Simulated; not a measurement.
in.yaml

```yaml
crystal:
  periodic: [false, false, false]
  atoms:
    - {symbol: C, position_ang: [-0.736572, -0.007618, 0.003592]}
    - {symbol: F, position_ang: [0.639728, 0.006617, -0.003120]}
    - {symbol: H, position_ang: [-1.104340, 1.020951, 0.007133]}
    - {symbol: H, position_ang: [-1.083963, -0.528956, 0.898437]}
    - {symbol: H, position_ang: [-1.092714, -0.525930, -0.889569]}
basis:
  gaussian: {orbitals: STO-3G}
magnetization: {spin_polarized: false}
correlation: {method: ccsd_t, electrons: outside_noble_gas}
scf: {lower_state_search: off}
```

```sh
$ dft run in.yaml --threads 1 --pin off --events-out ev --progress --plain --max-ram 2393MiB
```

Q: Roughly how long does this take on 1 thread of Arm Neoverse V2, shared host, and how much host memory?

A: 0.09 s wall and 0.06 GiB.

```
these checks for a lower state are left out or cut short: stability, starts, cluster_reference, orbital_swaps, neighbouring_geometries, increment
181 factors; integrals over basis functions are off by at most 1.5e-5 eV
mean field evaluation 1: about -3730.9050 eV, gradient 2.0e1 eV
mean field evaluation 2: about -3730.9998 eV, gradient 2.0e1 eV
mean field evaluation 4: about -3732.5367 eV, gradient 1.2e0 eV
mean field evaluation 8: about -3732.5427 eV, gradient 4.6e-6 eV
mean field -3732.54266884 eV, -137.1684130716 hartree, gradient 1.2e-6 eV, S^2 0.000000; 0 other end points of the search recorded, 0 dependent functions left out
2 core orbitals not correlated: weight in the atoms' cores, before any rotation towards them, 1.000 or more for the frozen orbitals, at most 0.000 for the correlated occupied ones
reference -3732.54266884 eV, -137.1684130716 hartree; 7, 7 occupied and 4, 4 virtual orbitals, 181 factors
second order -1.84475603 eV of doubles, -0.00000000 eV of singles
cycle   1  -2.29313487 eV  change   -4.5e-1 eV  update   5.1e-2
cycle   2  -2.52006971 eV  change   -2.3e-1 eV  update   1.9e-2
cycle   3  -2.53565529 eV  change   -1.6e-2 eV  update   3.6e-3
cycle   4  -2.53780180 eV  change   -2.1e-3 eV  update   1.2e-3
cycle   5  -2.53803896 eV  change   -2.4e-4 eV  update   2.9e-4
cycle   6  -2.53811271 eV  change   -7.4e-5 eV  update   6.3e-5
cycle   7  -2.53811932 eV  change   -6.6e-6 eV  update   1.6e-5
perturbative correction -0.02193089 eV, -0.0008059453 hartree
Total energy: -3735.10271905 eV, -137.2624931816 hartree
Checks for a lower state left out: stability, starts, cluster_reference, orbital_swaps, neighbouring_geometries, increment
```
